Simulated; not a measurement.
Two isomers of C3H3F3: A = `F[C@H]1[C@H](F)[C@H]1F`, B = `F/C=C/C(F)F`.

Computed with an electronic-structure code on PBE0-D4/def2-TZVP structures; ΔE is electronic, products minus reactants. CBS: MP2 limit from def2 TZ/QZ plus the TZ coupled-cluster correction, frozen cores. Functionals use def2-TZVPP. B3LYP here is the variant with VWN-RPA as its local correlation; programs differ in this. One conformer a species, not always the lowest.

(1) Which isomer does CCSD(T)/CBS put lower? Give the gap. (Best estimate.)

(2) Give E(B) − E(A) in kJ/mol with B3LYP-D4, B3LYP, MP2/def2-TZVPP, CCSD(T)/def2-TZVPP, HF/def2-TZVPP, LDA (SPW92), B2PLYP. (Best estimate.)

(3) Does the order hold for the free energy at 298.15 K (harmonic terms from PBE0-D4)? (An estimate is asked.)

Largest T1 diagnostic: 0.012.

Results:

(1) The program gave: B, by 107.2 kJ/mol.

(2) The program gave: B3LYP-D4 -108.2, B3LYP -108.1, MP2/def2-TZVPP -103.5, CCSD(T)/def2-TZVPP -107.3, HF/def2-TZVPP -113.9, LDA (SPW92) -85.6, B2PLYP -108.7. None reverses the order clearly.

(3) Computed: Yes: G(B) − G(A) = -109.1 kJ/mol, for one conformer each.

From BLYP to BHLYP (50 % exact exchange), in def2-TZVPP and without D4, E(B) − E(A) moves by +8.0 kJ/mol. Leaving LDA and LC-ωPBE aside and taking each functional with its dispersion term where it has one, the values, not all of them listed here, spread over 24.6 kJ/mol, from BLYP-D4 to ωB97X-V. LDA lies +9.2 kJ/mol from PBE without D4.

Wall-clock times of runs on species here (9 atoms): BLYP-D4/def2-TZVPP single point (2 runs), 1.3 to 1.6 s each; PBE0-D4/def2-TZVPP single point (2 runs), 1.6 to 2.1 s each; PBE0-D4/def2-TZVP relaxation (2 runs), 17 to 18 s each; CCSD(T)/def2-TZVPP single point (2 runs), 2 to 2.5 min each. They ran on 4 threads of Arm Neoverse V1 or Arm Neoverse V2. The hosts were shared with other jobs. The program was a development build.
